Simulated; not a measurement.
Species: CH₂N, net charge 0, doublet state. It need not be the lowest isomer of its formula. 
Geometry from a B3LYP-D3(BJ)/def2-TZVP optimisation:
```
C
N 1 1.2376
H 1 1.0983 2 121.58
H 1 1.0983 3 116.84 2 -180.00
```
Charge 0, spin multiplicity 2.

Computed values are from the program. Valence correlation only, unless marked. UHF or UKS for open shells. No spin-orbit coupling. Non-relativistic. CBS(X,Y): correlation extrapolated as X^-3; Hartree-Fock from the larger set.

The UHF reference is spin-contaminated (<S^2> 0.18 over the pure value in the largest basis). 

Q: What is the vertical electron affinity (to the singlet; negative means unbound) at CCSD(T)/CBS(def2-TZVPPD,def2-QZVPPD)?

A: 0.32 eV.

Q: What is the atomisation energy De at CCSD(T)/CBS(def2-TZVPPD,def2-QZVPPD)?

A: 1428.2 kJ/mol.

Q: What is the total energy at CCSD(T)/CBS(def2-TZVPPD,def2-QZVPPD)?

A: -93.8637 Eh.

Q: What is the dipole moment at CCSD(T)/aug-cc-pVDZ?

A: 2.45 D.

Q: What is the T1 diagnostic at CCSD/def2-QZVPPD?

A: 0.043.
